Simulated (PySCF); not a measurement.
# Assignment exercise: C5H9P

Cartesian coordinates in Å; atom numbers follow the order of the lines, from 1:
```xyz
15

C     0.0208    1.4464   -0.0479
C    -0.3306   -0.0029    0.2739
C    -1.5730   -0.4424   -0.4948
C     0.8544   -0.9271   -0.0656
C     2.0006   -0.6541    0.7647
P     3.2015   -0.3309    1.6933
H    -0.7931    2.1092    0.2366
H     0.2044    1.5654   -1.1144
H     0.9162    1.7485    0.4916
H    -0.5292   -0.0867    1.3487
H    -1.8450   -1.4656   -0.2438
H    -2.4141    0.2028   -0.2519
H    -1.3979   -0.3860   -1.5676
H     0.5546   -1.9721    0.0748
H     1.1259   -0.7966   -1.1196
```

[PySCF 2.14.0 with density-fitted response routines: coordinates at the GFN2-xTB level; shieldings: GIAO PBE0/pcSseg-1; one averaged value for each set of equivalent atoms; no relativistic terms; one conformer; gas phase]

References, each an isolated molecule treated in the same way: TMS for ¹³C (186.93 ppm) and ¹H (31.72 ppm).

**Question.** Assign these signals to the numbered atoms. ¹³C{¹H} NMR (computed): δ 190.0 (C), 41.7 (CH2), 35.8 (CH), 24.2 (CH3).

**Answer.** 
190.0 → C5, carbon bonded to C, P
41.7 → C4, sp3 CH2: a saturated carbon with 2 carbon neighbours and no heteroatom attached
35.8 → C2, sp3 CH: saturated and bonded to C and H only
24.2 → C1/C3, methyl carbon: aliphatic region, no heteroatom directly attached

**Question.** Assign these signals to the numbered atoms. ¹H NMR (400 MHz, computed): δ 2.41 (m, 2H), 1.81 (m, 1H), 1.12 (d, 6H).

**Answer.** 
| δ (ppm) | atoms | environment | reason |
| --- | --- | --- | --- |
| 2.41 | H14/H15 | hydrogen on an sp3 CH2 | – |
| 1.81 | H10 | hydrogen on an sp3 CH | – |
| 1.12 | H7/H8/H9/H11/H12/H13 | hydrogen on a methyl carbon | far from electronegative atoms and π systems |

Splittings by ³¹P in the carbon and heteronuclear signals aren't shown, as no couplings were computed. Shifts are as computed. Against solution values, carbons near 30 ppm lie about +3 ppm off and those near 130 ppm about +5 ppm. Of 1211 compounds with measured shifts, 218 miss one by over three times the rms of a fit or turn the order of signals round; such compounds aren't used in these exercises. Multiplicities follow the n + 1 count of equivalent neighbours, as no J values were calculated; m marks all less simple cases, F and P coupling included.

Cost: the PBE0/pcSseg-1 NMR shielding run behind this (15 atoms in its input) needed 15 s of wall time on one thread of Arm Neoverse V2, with a peak memory of 0.72 GiB. The host was shared, so the time is rough.
